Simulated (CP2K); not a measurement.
# HNCO (isocyanic acid) at PBE/def2-TZVPP

Aim: the vertical singlet–triplet gap of HNCO (isocyanic acid) at PBE/def2-TZVPP, from 2 runs. 

Program for the calculation: CP2K 2026.2.

5 further runs of the same task are left out: 4 that didn't finish, 1 set aside as unsound or not needed.

## 1. The system as given

HNCO has 4 atoms, charge 0, and is taken as a singlet. SMILES: `N=C=O`. The coordinates come from a PBE0-D4/def2-TZVP relaxation.

Bond lengths: N1–C2 1.208 Å, C2–O3 1.161 Å, N1–H4 1.004 Å. Angles: N1–C2–O3 173.0°, C2–N1–H4 125.4°.

## 2. The energy at PBE/def2-TZVPP

The input, run.inp:

```
&GLOBAL
    PROJECT run
    RUN_TYPE ENERGY
    PRINT_LEVEL MEDIUM
&END
&FORCE_EVAL
    METHOD QS
    &DFT
        BASIS_SET_FILE_NAME ./def2_tzvpp.basis
        POTENTIAL_FILE_NAME POTENTIAL
        &QS
            METHOD GAPW
            EPS_DEFAULT 1.0E-10
        &END
        ! real-space grids
        &MGRID
            CUTOFF 280
            REL_CUTOFF 50
            NGRIDS 4
        &END
        ! no periodic images
        &POISSON
            PERIODIC NONE
            POISSON_SOLVER MULTIPOLE
        &END
        ! self-consistent field
        &SCF
            SCF_GUESS ATOMIC
            EPS_SCF 1.0E-06
            MAX_SCF 30
            &OT
                MINIMIZER DIIS
                PRECONDITIONER FULL_SINGLE_INVERSE
            &END
            &OUTER_SCF
                EPS_SCF 1.0E-06
                MAX_SCF 5
            &END
        &END
        ! functional
        &XC
            &XC_FUNCTIONAL
                &GGA_X_PBE
                &END
                &GGA_C_PBE
                &END
            &END
        &END
        &PRINT
            &MOMENTS
                PERIODIC F
                REFERENCE COM
                MAX_MOMENT 1
            &END
            &MO_CUBES
                NLUMO 3
                NHOMO -1
                WRITE_CUBE F
            &END
            &LOWDIN ON
            &END
            &HIRSHFELD OFF
            &END
        &END
    &END
    ! structure
    &SUBSYS
        ! box in angstrom
        &CELL
            ABC 9.9 8.1 7.8
            PERIODIC NONE
        &END
        &COORD
            N      0.505000    -0.390800    -0.422600
            C     -0.462300     0.160800     0.046400
            O     -1.461800     0.645200     0.383400
            H      1.419000    -0.415200    -0.007200
        &END
        &TOPOLOGY
            &CENTER_COORDINATES
            &END
        &END
        &KIND N
            BASIS_SET def2-TZVPP
            POTENTIAL ALL
            LEBEDEV_GRID 194
            RADIAL_GRID 100
        &END
        &KIND C
            BASIS_SET def2-TZVPP
            POTENTIAL ALL
            LEBEDEV_GRID 194
            RADIAL_GRID 100
        &END
        &KIND O
            BASIS_SET def2-TZVPP
            POTENTIAL ALL
            LEBEDEV_GRID 194
            RADIAL_GRID 100
        &END
        &KIND H
            BASIS_SET def2-TZVPP
            POTENTIAL ALL
            LEBEDEV_GRID 194
            RADIAL_GRID 100
        &END
    &END
&END
```

Launch:

```console
OMP_NUM_THREADS=1 cp2k.psmp run.inp > run.out
```

Standard output:

```text
CP2K| version string:                                       CP2K version 2026.2
[...]
 GLOBAL| Method name                                                        CP2K
[...]
 GLOBAL| Run type                                                         ENERGY
[...]
 DFT| Spin restricted Kohn-Sham (RKS) calculation                            RKS
 DFT| Multiplicity                                                             1
[...]
 DFT| Charge                                                                   0
[...]
 FUNCTIONAL| GGA_X_PBE:
[...]
 FUNCTIONAL| GGA_C_PBE:
[...]
 QS| Method:                                                                GAPW
[...]
 QS| Density cutoff [a.u.]:                                                140.0
[...]
 QS| Relative density cutoff [a.u.]:                                        25.0
[...]
                             - Atoms:                                          4
[...]
                             - Spherical basis functions:                    107
[...]
 Number of electrons:                                                         22
[...]
     1 OT DIIS     0.80E-01    0.7     0.50440494      -159.6311014975 -1.60E+02
[...]
    22 OT DIIS     0.80E-01    0.7     0.00000064      -168.5767524990 -4.43E-12
  *** SCF run converged in    22 steps ***
[...]
  Overlap energy of the core charge distribution:               0.00001528126588
  Self energy of the core charge distribution:               -151.23291754897375
  Core Hamiltonian energy:                                    -20.51173247389656
  Hartree energy:                                              46.61732806117743
  Exchange-correlation energy:                                 -7.71073881521622
[...]
                     Mulliken Population Analysis
 #  Atom  Element  Kind  Atomic population                           Net charge
       1     N        1          7.242454                             -0.242454
       2     C        2          5.809105                              0.190895
       3     O        3          8.159352                             -0.159352
       4     H        4          0.789089                              0.210911
 # Total charge                             22.000000                 -0.000000
[...]
  Dipole moment [Debye]
    X=  0.1949702E+01 Y= -0.2130741E+00 Z=  0.6137386E+00  Total=      2.0550949
[...]
 HOMO - LUMO gap [eV] :    6.492602
 ENERGY| Total FORCE_EVAL ( QS ) energy [hartree]           -168.576752499048041
[...]
```

Wall time 79 s (1 thread of Arm Neoverse V1, shared host); peak memory 0.4 GiB.

## 3. The triplet, same level

The input, molecule.inp:

```
&GLOBAL
   PROJECT molecule
   RUN_TYPE ENERGY
   PRINT_LEVEL MEDIUM
&END GLOBAL

&FORCE_EVAL
   METHOD QS
   &DFT
      BASIS_SET_FILE_NAME ./def2_tzvpp.basis
      POTENTIAL_FILE_NAME POTENTIAL
      CHARGE 0
      MULTIPLICITY 3
      SPIN_POLARIZED T
      ! Quickstep
      &QS
         METHOD GAPW
         EPS_DEFAULT 1.0E-10
      &END QS
      ! plane-wave cutoff in Ry
      &MGRID
         CUTOFF 280
         REL_CUTOFF 50
         NGRIDS 4
      &END MGRID
      &POISSON
         PERIODIC NONE
         POISSON_SOLVER MULTIPOLE
      &END POISSON
      ! SCF settings
      &SCF
         SCF_GUESS ATOMIC
         EPS_SCF 1.0E-06
         MAX_SCF 40
         &OT ON
            MINIMIZER CG
            PRECONDITIONER FULL_SINGLE_INVERSE
            LINESEARCH 3PNT
         &END OT
         &OUTER_SCF
            EPS_SCF 1.0E-06
            MAX_SCF 10
         &END OUTER_SCF
      &END SCF
      ! exchange and correlation
      &XC
         &XC_FUNCTIONAL
            &GGA_X_PBE
            &END GGA_X_PBE
            &GGA_C_PBE
            &END GGA_C_PBE
         &END XC_FUNCTIONAL
      &END XC
      &PRINT
         &MOMENTS
            PERIODIC F
            REFERENCE COM
            MAX_MOMENT 1
         &END MOMENTS
         &MO_CUBES
            NLUMO 3
            NHOMO -1
            WRITE_CUBE F
         &END MO_CUBES
         &LOWDIN ON
         &END LOWDIN
         &HIRSHFELD OFF
         &END HIRSHFELD
      &END PRINT
   &END DFT
   &SUBSYS
      ! vacuum box
      &CELL
         ABC [angstrom] 9.9 8.1 7.8
         PERIODIC NONE
      &END CELL
      &COORD
         N      0.505000    -0.390800    -0.422600
         C     -0.462300     0.160800     0.046400
         O     -1.461800     0.645200     0.383400
         H      1.419000    -0.415200    -0.007200
      &END COORD
      &TOPOLOGY
         &CENTER_COORDINATES
         &END CENTER_COORDINATES
      &END TOPOLOGY
      &KIND N
         BASIS_SET def2-TZVPP
         POTENTIAL ALL
         LEBEDEV_GRID 194
         RADIAL_GRID 100
      &END KIND
      &KIND C
         BASIS_SET def2-TZVPP
         POTENTIAL ALL
         LEBEDEV_GRID 194
         RADIAL_GRID 100
      &END KIND
      &KIND O
         BASIS_SET def2-TZVPP
         POTENTIAL ALL
         LEBEDEV_GRID 194
         RADIAL_GRID 100
      &END KIND
      &KIND H
         BASIS_SET def2-TZVPP
         POTENTIAL ALL
         LEBEDEV_GRID 194
         RADIAL_GRID 100
      &END KIND
   &END SUBSYS
&END FORCE_EVAL
```

Launch:

```console
OMP_NUM_THREADS=1 cp2k.psmp molecule.inp > molecule.out
```

Standard output:

```text
CP2K| version string:                                       CP2K version 2026.2
[...]
 GLOBAL| Method name                                                        CP2K
[...]
 GLOBAL| Run type                                                         ENERGY
[...]
 DFT| Spin unrestricted (spin-polarized) Kohn-Sham calculation               UKS
 DFT| Multiplicity                                                             3
[...]
 DFT| Charge                                                                   0
[...]
 FUNCTIONAL| GGA_X_PBE:
[...]
 FUNCTIONAL| GGA_C_PBE:
[...]
 QS| Method:                                                                GAPW
[...]
 QS| Density cutoff [a.u.]:                                                140.0
[...]
 QS| Relative density cutoff [a.u.]:                                        25.0
[...]
                             - Atoms:                                          4
[...]
                             - Spherical basis functions:                    107
[...]
 Number of electrons:                                                         12
[...]
     1 OT CG       0.64E-01    1.3     0.25661990      -158.6315207313 -1.59E+02
[...]
    12 OT CG       0.75E-02    1.4     0.00000100      -168.3480548932 -3.28E-11
  *** SCF run converged in    12 steps ***
[...]
  Overlap energy of the core charge distribution:               0.00001528126588
  Self energy of the core charge distribution:               -151.23291754897375
  Core Hamiltonian energy:                                    -20.21357786393217
  Hartree energy:                                              46.53992308914205
  Exchange-correlation energy:                                 -7.72607920366416
[...]
                     Mulliken Population Analysis
 #  Atom  Element  Kind  Atomic population (alpha,beta) Net charge  Spin moment
       1     N        1         3.879621     3.171638    -0.051259     0.707984
       2     C        2         3.226536     2.718160     0.055303     0.508376
       3     O        3         4.323292     3.764175    -0.087467     0.559116
       4     H        4         0.570551     0.346027     0.083423     0.224524
 # Total charge and spin       12.000000    10.000000    -0.000000     2.000000
[...]
  Dipole moment [Debye]
    X=  0.9903963E+00 Y= -0.2156689E-01 Z=  0.1525336E+00  Total=      1.0023056
[...]
 HOMO - LUMO gap [eV] :    0.658933
 ENERGY| Total FORCE_EVAL ( QS ) energy [hartree]           -168.348054893210332
[...]
```

Wall time 16 min (1 thread of Arm Neoverse V1, shared host); peak memory 0.47 GiB.

## 4. Summary of results

Level: PBE/def2-TZVPP.

| quantity | value |
| --- | --- |
| singlet: total energy | -168.57675 Eh |
| singlet: dipole moment | 2.06 D |
| singlet: HOMO energy | -7.35 eV |
| singlet: LUMO energy | -0.85 eV |
| singlet: HOMO–LUMO gap | 6.49 eV |
| triplet: total energy | -168.34805 Eh |
| triplet: dipole moment | 1.00 D |
| triplet: HOMO energy (highest over α and β) | -1.43 eV |
| triplet: ⟨S²⟩ | 2.006 |
| vertical energy of the triplet above the singlet | 6.223 eV |

**Reading.** At this shape the triplet lies 6.22 eV (144 kcal/mol) above the singlet.
